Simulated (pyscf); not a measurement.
Routes from H₂Si=Se (SMILES [SiH2]=[Se]) + HF (SMILES F)

Candidate steps break at most two bonds and form at most two. Each was searched with GFN2-xTB (tblite) first. Structures and frequencies: ωB97X-D3(BJ)/def2-SVP in PySCF. Energies: ωB97M-D3(BJ)/def2-TZVP, eV, from the separated reactants, singlet surface; ΔG‡ with ideal gas, 1 atm, RRHO with modes under 100 cm⁻¹ raised to 100, one conformer, R ln 2 for chiral ones without a mode under 150 cm⁻¹.

```json
[
 {"products": "F–SiH=Se + H₂", "type": "four-centre exchange", "ΔE‡": "0.46", "ΔE": "-1.31", "ΔG‡ 298 K": "0.84", "ΔG‡ 900 K": "1.69", "ν‡ (cm⁻¹)": "1228i"},
 {"products": ":HSi–SeH [singlet] + HF", "type": "concerted two-bond exchange", "ΔE‡": "1.68", "ΔE": "+0.52", "ΔG‡ 298 K": "1.97", "ΔG‡ 900 K": "2.82", "ν‡ (cm⁻¹)": "1839i"}
]
```

Row 1: On the reactant side the descent ends in an adduct with a F–Si contact (not fully relaxed), 0.38 eV under the separated species and 0.89 eV under the saddle at ωB97X-D3(BJ)/def2-TZVP. Row 2: On the reactant side the descent ends in a complex, 0.31 eV under the separated species and 1.99 eV under the saddle at ωB97X-D3(BJ)/def2-TZVP. On the product side the descent ends in a complex, 0.21 eV under the separated species and 1.27 eV under the saddle at ωB97X-D3(BJ)/def2-TZVP. 

Candidates for which no direct saddle was found, with how the search ended (this doesn't prove that none exists):
- F–SiH₂–SeH: the search ended without a confirmed saddle. Its last structure has one imaginary mode (184i cm⁻¹) and lies below the separated reactants at ωB97X-D3(BJ)/def2-SVP, so this addition may well be easier than both rows above

Plain bond fissions and candidates not yet searched are not listed, and one of them may be faster. Each barrier is that of the saddle found; lower ones may exist. Elements up to Kr have no core potential and no relativistic terms here.
